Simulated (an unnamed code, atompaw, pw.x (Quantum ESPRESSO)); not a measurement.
**pw.x on fcc Ra: one setting changed**

Potential: PAW, atompaw 4.2.0.5, PBEsol; core [Xe] 4f14 5d10, reference 6s2 6p6 6d0 7s2 7p0; waves: 6s (bound): rc 2.45 bohr; 7s (bound): rc 3.00 bohr; 6p (bound): rc 3.00 bohr; 7p (bound, empty): rc 3.00 bohr; 6d (bound, empty): rc 3.00 bohr; 6d channel at 5.05 Ry: rc 2.48 bohr; local part: bessel scheme, radius 2.70 bohr; core correction: smooth core density matched at 2.50 bohr; augmentation: sinc compensation charge, radius 2.70 bohr; PAW radius 3.00 bohr; waves and projectors: custom rrkj vanderbiltortho.

The reference run (k-mesh 9³, cutoffs 40/400 Ry, Fermi–Dirac 0.01 Ry, mixing_beta 0.4, conv_thr 1e-9, no spin) gives -0.26 GPa at 68.232 Å³/atom, where all-electron LAPW gives -0.33 GPa. This run, with its own iteration cap, changes conv_thr to 0.0001.

```
&control
  calculation='scf', prefix='x', pseudo_dir='./', outdir='./tmp', tstress=.true., disk_io='none'
/
&system
  ibrav=0, nat=1, ntyp=1, ecutwfc=40, ecutrho=400, nbnd=12,
  occupations='smearing', smearing='fd', degauss=0.01
/
&electrons
  conv_thr=0.0001, mixing_beta=0.4, electron_maxstep=50
/
ATOMIC_SPECIES
Ra 1.0 Ra.UPF
CELL_PARAMETERS angstrom
  0.00000000 3.24329188 3.24329188
  3.24329188 0.00000000 3.24329188
  3.24329188 3.24329188 0.00000000
ATOMIC_POSITIONS crystal
Ra 0.0000 0.0000 0.0000
K_POINTS automatic
9 9 9 0 0 0
```

```bash
pw.x < Ra.scf.in > Ra.scf.out
```

**Question.** How does the run end?

**Answer.** It converges in 3 iterations; the free energy moves by +0.7 meV/atom and the pressure by -0.36 GPa.

```
Message from routine setup:
     using ibrav=0 with symmetry is DISCOURAGED, use correct ibrav instead
     lattice parameter (alat)  =       8.6676  a.u.
     unit-cell volume          =     460.4524 (a.u.)^3
     number of electrons       =        10.00
     number of Kohn-Sham states=           12
     kinetic-energy cutoff     =      40.0000  Ry
     charge density cutoff     =     400.0000  Ry
     scf convergence threshold =      1.0E-04
     Exchange-correlation= SLA PW PSX PSC
     number of k points=    35  Fermi-Dirac smearing, width (Ry)=  0.0100
     iteration #  1     ecut=    40.00 Ry     beta= 0.40
     total energy              =    -898.35639940 Ry
     estimated scf accuracy    <       0.01703177 Ry
     iteration #  2     ecut=    40.00 Ry     beta= 0.40
     total energy              =    -898.35677448 Ry
     estimated scf accuracy    <       0.00469932 Ry
     iteration #  3     ecut=    40.00 Ry     beta= 0.40
     the Fermi energy is     5.7962 ev
!    total energy              =    -898.35704211 Ry
     estimated scf accuracy    <       0.00000992 Ry
     smearing contrib. (-TS)   =      -0.00585210 Ry
     convergence has been achieved in   3 iterations
          total   stress  (Ry/bohr**3)                   (kbar)     P=       -6.16
     Message from routine punch:
     Nothing written, as per user request (disk_io='none')
```

The run took about 15 s on one core of a shared host (Intel(R) Xeon(R) Platinum 8259CL CPU @ 2.50GHz, 96 threads, 755 GiB, load 56).

The version of Quantum ESPRESSO was 7.5.
